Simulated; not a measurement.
## Anatase TiO2 (metastable phase)

The numbers are results of PBEsol (plane waves, PAW), not measurements.

Run with plane-wave cutoff 520 eV, 10×10×10 k mesh, no spin polarisation, scalar-relativistic PAW data made under PBE.

Cell (relaxed at this level):

TiO2 is taken in the tetragonal space group I4₁/amd, origin choice 1 (No. 141), the anatase structure, Pearson symbol tI12. Conventional cell: a = b = 3.7699 Å, c = 9.5517 Å, α = β = γ = 90.00°. Ti on 4a sees 6 O at 1.928–1.982 Å. O on 8e is coordinated by 3 Ti at 1.928–1.982 Å. (Neighbours: up to the widest gap in distance over summed covalent radii, below 1.35, at either atom; cation-cation and far metal-metal contacts left out.)
(The calculation used a cell of 6 atoms; values per cell refer to that cell.)

- elastic constant C11 = 356 GPa
- elastic constant C12 = 156 GPa
- elastic constant C13 = 150 GPa
- elastic constant C33 = 194 GPa
- elastic constant C44 = 46.9 GPa
- elastic constant C66 = 60.5 GPa
- Voigt–Reuss–Hill bulk modulus = 191 GPa
- Voigt–Reuss–Hill shear modulus (Hill average) = 57.8 GPa
- Young modulus = 158 GPa
- Poisson ratio = 0.363

Elastic constants are with the ions relaxed.

The computed numbers hold no vibrational or temperature effects.

The program is an electronic-structure code.
